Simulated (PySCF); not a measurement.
**How good is the calculation?**

Bonds (- single, = double, # triple, : aromatic): C1-C2 1.518 Å, C2-C3 1.518 Å, C2-S4 1.822 Å. C1 carries H5, H6, H7; C2 carries H8; C3 carries H9, H10, H11; S4 carries H12.

What is known from experiment: δ ¹³C C2 29.9; C1/C3 27.4; δ ¹H H8 3.16; H5/H6/H7/H9/H10/H11 1.34 ppm (measured; solution, not stated per compound (mostly CDCl3 or CCl4); Pretsch, Buehlmann, Badertscher, Structure Determination of Organic Compounds, 4th ed. (2009)).

Level of theory: shieldings: GIAO B97-2/pcSseg-2, geometry from PBE0-D3(BJ)/def2-TZVP, in PySCF 2.14 (one computed conformer, equivalent nuclei averaged, non-relativistic Hamiltonian, no solvent model).

(1) How close does the calculation come?

(2) How far are the unscaled ¹³C shifts from the references?

(3) How far are the unscaled ¹H shifts from the references?

Answers

(1) 
Reference values: measured (solution, not stated per compound (mostly CDCl3 or CCl4); Pretsch, Buehlmann, Badertscher, Structure Determination of Organic Compounds, 4th ed. (2009)).
| atoms | quantity | reference | computed | computed, scaled |
| --- | --- | --- | --- | --- |
| C2 | δ ¹³C | 29.9 | 39.6 | 32.2 |
| C1/C3 | δ ¹³C | 27.4 | 32.3 | 29.1 |
| H8 | δ ¹H | 3.16 | 2.58 | 2.56 |
| H5/H6/H7/H9/H10/H11 | δ ¹H | 1.34 | 1.35 | 1.42 |

Computed shifts are σ(ref) − σ with the named reference compound (TMS for H and C) calculated as an isolated molecule at the same level. The measured values may be among those fitted. Scaled to experiment by linear calibration (H and C: mostly CDCl3 data, vs TMS): ¹³C: δ = 176.83 − 0.965σ -4.0 per attached S (rms 2.0 ppm, 507 shifts, 2.1 ppm with the 1 outlier that the fit left out); ¹H: δ = 29.81 − 0.938σ (rms 0.14 ppm, 293 shifts, 0.16 ppm with the 4 outliers that the fit left out). Occasional misses reach two or three times the rms, and more in compound classes unlike the fitted ones. H not on carbon is unscaled (vs computed TMS).

(2) Mean signed difference +7.30 ppm, mean absolute 7.30 ppm over 2 comparisons; the largest is +9.7 ppm at C2 (sp3 CH bonded to S).

(3) Mean signed difference -0.29 ppm, mean absolute 0.30 ppm over 2 comparisons; the largest is -0.58 ppm at H8 (hydrogen on an sp3 CH bonded to S).

The B97-2/pcSseg-2 NMR shielding run behind this (12 atoms in its input) needed 52 s on one thread of Arm Neoverse N1, with a peak memory of 1 GiB. The host was shared with other jobs, which can slow a run.
